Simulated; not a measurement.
# C4H5NS: relaxing the atoms, harmonic vibrations, saddle search and single point, part 2 of 2

Aim: for C4H5NS, 7 runs in a chain (relaxing the atoms, harmonic vibrations, saddle search and single point).

DFT B3LYP+D3(BJ), Gaussian basis cc-pV(T+d)Z. Earlier steps stand in the parts before.

## 6. Single point

It takes the final geometry of step 2: a group of atoms is turned.

input.yaml reads:

```yaml
crystal:
  periodic: [false, false, false]
  atoms:
    - { symbol: C, position_ang: [-1.95765855, -0.08186042, -0.04222138] }
    - { symbol: C, position_ang: [-0.46837237, 0.00187381, 0.00240686] }
    - { symbol: "N", position_ang: [0.33267046, -0.88063277, -0.51423062] }
    - { symbol: C, position_ang: [1.64900547, -0.54238746, -0.32078031] }
    - { symbol: C, position_ang: [1.86833655, 0.61633984, 0.35406128] }
    - { symbol: S, position_ang: [0.36054707, 1.33207266, 0.77528358] }
    - { symbol: H, position_ang: [-2.399147, 0.15057599, 0.92777654] }
    - { symbol: H, position_ang: [-2.23868903, -1.09410779, -0.32257579] }
    - { symbol: H, position_ang: [-2.37430015, 0.6142742, -0.77135864] }
    - { symbol: H, position_ang: [2.42196134, -1.19209608, -0.70162677] }
    - { symbol: H, position_ang: [2.80560498, 1.07388782, 0.61816372] }
basis:
  gaussian: { orbitals: "cc-pV(T+d)Z.json" }
hamiltonian:
  xc: { name: B3LYP }
  dispersion: d3bj
accuracy: high
```

Launch:

```sh
dft run input.yaml --threads 4 --pin off --max-ram 16384MiB --backend cpu --events-out ev --progress --plain --runs-dir out
```

What it wrote:

```text
Warning: RAYON_NUM_THREADS=4 ignored (pool sized by the plan → 4); use --threads N
Engine: dft, x86_64-unknown-linux-gnu
Functional definition: B3LYP
  parameter a0 = 0.2
  parameter ax = 0.72
  parameter ac = 0.81
  exchange = (1 - a0 - ax)*slater_x + ax*b88_x + a0*exact_x
  correlation = (1 - ac)*vwn_rpa_c + ac*lyp_c
4644 factors; integrals over basis functions are off by at most 1.4e-8 eV
mean field evaluation 1: about -16543.7846 eV, gradient 7.7e1 eV
mean field evaluation 2: about -16490.9763 eV, gradient 1.6e2 eV
mean field evaluation 4: about -16556.9128 eV, gradient 1.7e1 eV
mean field evaluation 8: about -16557.7051 eV, gradient 1.5e0 eV
mean field evaluation 16: about -16557.7111 eV, gradient 4.6e-4 eV
mean field -16557.71109676 eV, -608.4846595862 hartree, gradient 5.1e-8 eV, S^2 0.000000; 0 other end points of the search recorded, 0 dependent functions left out
reference -16557.71114012 eV, -608.4846611796 hartree; 26, 26 occupied and 233, 233 virtual orbitals, 4644 factors
Total energy: -16558.21883521 eV, -608.5033186302 hartree
```

Wall time 17 s (4 threads of Intel Xeon, shared host); peak memory 2 GiB.

## 7. Single point

It takes the final geometry of step 2: a group of atoms is turned.

input.yaml, as its differences from that of step 6:

```diff
@@ -9,5 +9,5 @@
     - { symbol: S, position_ang: [0.36054707, 1.33207266, 0.77528358] }
-    - { symbol: H, position_ang: [-2.399147, 0.15057599, 0.92777654] }
-    - { symbol: H, position_ang: [-2.23868903, -1.09410779, -0.32257579] }
-    - { symbol: H, position_ang: [-2.37430015, 0.6142742, -0.77135864] }
+    - { symbol: H, position_ang: [-2.40994395, 0.39585705, 0.82786979] }
+    - { symbol: H, position_ang: [-2.24463033, -1.13051617, -0.05599763] }
+    - { symbol: H, position_ang: [-2.35767892, 0.4046841, -0.93277902] }
     - { symbol: H, position_ang: [2.42196134, -1.19209608, -0.70162677] }
```

Launch:

```sh
dft run input.yaml --threads 4 --pin off --max-ram 16384MiB --backend cpu --events-out ev --progress --plain --runs-dir out
```

What it wrote:

```text
Warning: RAYON_NUM_THREADS=4 ignored (pool sized by the plan → 4); use --threads N
Engine: dft, x86_64-unknown-linux-gnu
Functional definition: B3LYP
  parameter a0 = 0.2
  parameter ax = 0.72
  parameter ac = 0.81
  exchange = (1 - a0 - ax)*slater_x + ax*b88_x + a0*exact_x
  correlation = (1 - ac)*vwn_rpa_c + ac*lyp_c
4634 factors; integrals over basis functions are off by at most 1.4e-8 eV
mean field evaluation 1: about -16543.7611 eV, gradient 7.7e1 eV
mean field evaluation 2: about -16490.3446 eV, gradient 1.6e2 eV
mean field evaluation 4: about -16556.9106 eV, gradient 1.7e1 eV
mean field evaluation 8: about -16557.7024 eV, gradient 1.6e0 eV
mean field evaluation 16: about -16557.7084 eV, gradient 4.6e-4 eV
mean field -16557.70843930 eV, -608.4845619262 hartree, gradient 6.1e-8 eV, S^2 0.000000; 0 other end points of the search recorded, 0 dependent functions left out
reference -16557.70848279 eV, -608.4845635246 hartree; 26, 26 occupied and 233, 233 virtual orbitals, 4634 factors
Total energy: -16558.21610354 eV, -608.5032182431 hartree
```

Run time: 16 s. Hardware: 4 threads of Intel Xeon, shared host; peak memory 2 GiB.

## 8. Single point

It takes the final geometry of step 2: a group of atoms is turned.

input.yaml, as its differences from that of step 7:

```diff
@@ -9,5 +9,5 @@
     - { symbol: S, position_ang: [0.36054707, 1.33207266, 0.77528358] }
-    - { symbol: H, position_ang: [-2.40994395, 0.39585705, 0.82786979] }
-    - { symbol: H, position_ang: [-2.24463033, -1.13051617, -0.05599763] }
-    - { symbol: H, position_ang: [-2.35767892, 0.4046841, -0.93277902] }
+    - { symbol: H, position_ang: [-2.41702361, 0.60705848, 0.66785552] }
+    - { symbol: H, position_ang: [-2.25452236, -1.09678209, 0.21081492] }
+    - { symbol: H, position_ang: [-2.34090206, 0.16041283, -1.0343216] }
     - { symbol: H, position_ang: [2.42196134, -1.19209608, -0.70162677] }
```

Launch:

```sh
dft run input.yaml --threads 4 --pin off --max-ram 16384MiB --backend cpu --events-out ev --progress --plain --runs-dir out
```

What it wrote:

```text
Warning: RAYON_NUM_THREADS=4 ignored (pool sized by the plan → 4); use --threads N
Engine: dft, x86_64-unknown-linux-gnu
Functional definition: B3LYP
  parameter a0 = 0.2
  parameter ax = 0.72
  parameter ac = 0.81
  exchange = (1 - a0 - ax)*slater_x + ax*b88_x + a0*exact_x
  correlation = (1 - ac)*vwn_rpa_c + ac*lyp_c
4633 factors; integrals over basis functions are off by at most 9.9e-9 eV
mean field evaluation 1: about -16543.7353 eV, gradient 7.7e1 eV
mean field evaluation 2: about -16489.6886 eV, gradient 1.6e2 eV
mean field evaluation 4: about -16556.9075 eV, gradient 1.7e1 eV
mean field evaluation 8: about -16557.6992 eV, gradient 1.6e0 eV
mean field evaluation 16: about -16557.7054 eV, gradient 4.7e-4 eV
mean field -16557.70537164 eV, -608.4844491921 hartree, gradient 8.5e-8 eV, S^2 0.000000; 0 other end points of the search recorded, 0 dependent functions left out
reference -16557.70541508 eV, -608.4844507883 hartree; 26, 26 occupied and 233, 233 virtual orbitals, 4633 factors
Total energy: -16558.21297323 eV, -608.5031032062 hartree
```

Run time: 15 s. Hardware: 4 threads of Intel Xeon, shared host; peak memory 2 GiB.

## 9. Single point

It takes the final geometry of step 2: a group of atoms is turned.

input.yaml, as its differences from that of step 8:

```diff
@@ -9,5 +9,5 @@
     - { symbol: S, position_ang: [0.36054707, 1.33207266, 0.77528358] }
-    - { symbol: H, position_ang: [-2.41702361, 0.60705848, 0.66785552] }
-    - { symbol: H, position_ang: [-2.25452236, -1.09678209, 0.21081492] }
-    - { symbol: H, position_ang: [-2.34090206, 0.16041283, -1.0343216] }
+    - { symbol: H, position_ang: [-2.4199035, 0.76978725, 0.45863844] }
+    - { symbol: H, position_ang: [-2.26769102, -0.99520445, 0.45967904] }
+    - { symbol: H, position_ang: [-2.32511291, -0.10189293, -1.06906643] }
     - { symbol: H, position_ang: [2.42196134, -1.19209608, -0.70162677] }
```

Launch:

```sh
dft run input.yaml --threads 4 --pin off --max-ram 16384MiB --backend cpu --events-out ev --progress --plain --runs-dir out
```

What it wrote:

```text
Warning: RAYON_NUM_THREADS=4 ignored (pool sized by the plan → 4); use --threads N
Engine: dft, x86_64-unknown-linux-gnu
Functional definition: B3LYP
  parameter a0 = 0.2
  parameter ax = 0.72
  parameter ac = 0.81
  exchange = (1 - a0 - ax)*slater_x + ax*b88_x + a0*exact_x
  correlation = (1 - ac)*vwn_rpa_c + ac*lyp_c
4638 factors; integrals over basis functions are off by at most 1.8e-8 eV
mean field evaluation 1: about -16543.7221 eV, gradient 7.7e1 eV
mean field evaluation 2: about -16489.3709 eV, gradient 1.6e2 eV
mean field evaluation 4: about -16556.9053 eV, gradient 1.7e1 eV
mean field evaluation 8: about -16557.6966 eV, gradient 1.6e0 eV
mean field evaluation 16: about -16557.7028 eV, gradient 4.7e-4 eV
mean field -16557.70279310 eV, -608.4843544325 hartree, gradient 1.0e-7 eV, S^2 0.000000; 0 other end points of the search recorded, 0 dependent functions left out
reference -16557.70283645 eV, -608.4843560253 hartree; 26, 26 occupied and 233, 233 virtual orbitals, 4638 factors
Total energy: -16558.21039147 eV, -608.5030083284 hartree
```

Wall time 15 s (4 threads of Intel Xeon, shared host); peak memory 2 GiB.

## 10. Summary of results

What follows sums up all 2 parts.

| step | energy above the lowest (eV) | charge | 2S+1 typed | ⟨S²⟩ | dipole (D) | time |
| --- | --- | --- | --- | --- | --- | --- |
| 2 | 0.000 | 0 | 1 | 0.00 | 1.16 | 3.4 min |
| 3 | 0.000 | 0 | 1 | 0.00 | 1.16 | 25 min |
| 6 | 0.001 | 0 | 1 | 0.00 | n/a | 17 s |
| 7 | 0.004 | 0 | 1 | 0.00 | n/a | 16 s |
| 8 | 0.007 | 0 | 1 | 0.00 | n/a | 15 s |
| 9 | 0.010 | 0 | 1 | 0.00 | n/a | 15 s |

```
                     quantity            value
harmonic frequencies (step 3)  34 to 3257 cm⁻¹
   zero-point energy (step 3)         2.244 eV
```

What this shows: In step 3 all modes are real: a minimum.
